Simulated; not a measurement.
Results of HSE06 (PAW) for pyrite PtSb₂.

Numerical settings: plane-wave cutoff 460 eV, 4×4×4 k mesh, Fermi–Dirac smearing 0.01 eV, scalar-relativistic PAW data made under PBE.

Cell (relaxed at this level):

PtSb$_{2}$ is modelled in the cubic space group Pa-3 (No. 205), Pearson symbol cP12. Conventional cell: a = b = c = 6.4647 Å, α = β = γ = 90.00°. Sb on 8c sees 3 Pt at 2.681 Å and 1 Sb at 2.785 Å (tetrahedral). Pt on 4a is coordinated by 6 Sb at 2.681 Å (octahedral). (Neighbours: up to the widest gap in distance over summed covalent radii, below 1.35, at either atom; cation-cation and far metal-metal contacts left out.)

Task: Predict the band gap, smallest direct gap on the k points sampled and direct gap at Γ.

Result: 
- band gap = 0.12 eV (on the SCF k mesh)
- smallest direct gap on the k points sampled = 0.45 eV
- direct gap at Γ = 0.75 eV

Spin–orbit coupling is not included; it can close the smallest gap of 0.12 eV.

Static lattice: no zero-point or thermal effects.
